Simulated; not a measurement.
A made-up structure of C₃H₅N, closed shell:

C1  (-1.019, 0.448, -0.370)
N2  (-0.299, -0.422, 0.557)
C3  (0.969, -0.967, 0.002)
C4  (1.102, 0.006, 0.811)
H5  (-0.357, 0.954, -1.088)
H6  (-1.565, 1.204, 0.201)
H7  (-1.750, -0.147, -0.924)
H8  (1.289, -1.778, -0.626)
H9  (1.051, -1.646, 0.812)
(Å)

It is relaxed with PBE-D4/def2-SVP and then PBE0-D4/def2-TZVP. Atoms count as bonded within 1.22 times the sum of their covalent radii (H–H: 0.88 Å). The end point is not checked to be a true minimum.

Q: Does its bonding change? (A judgement: the text doesn't fix the answer.)

A: Computed: No: no bond forms or breaks.

Where it ends: The first stage lowers the energy by 3.55 eV in 11 steps. It ends as C₃H₅N ([CH3][N]1[C][CH2]1):
C1  (-1.040, 0.464, -0.429)
N2  (0.102, -0.104, 0.214)
C3  (1.001, -1.200, 0.207)
C4  (0.950, 0.054, 1.150)
H5  (-0.820, 0.655, -1.482)
H6  (-1.288, 1.400, 0.074)
H7  (-1.885, -0.225, -0.367)
H8  (1.755, -1.238, -0.575)
H9  (0.646, -2.155, 0.583)
(Å)

Labels in which every atom is bracketed show which atoms are joined, not bond orders.

For scale, one of the runs: PBE0-D4/def2-TZVP relaxation, 154 basis functions, launched by `dft run in.yaml --threads 2 --pin off --events-out ev --progress --plain --max-ram 4352MiB`. Hardware: 2 CPU threads of an Arm Neoverse V2, shared host. Wall time about 22 s.
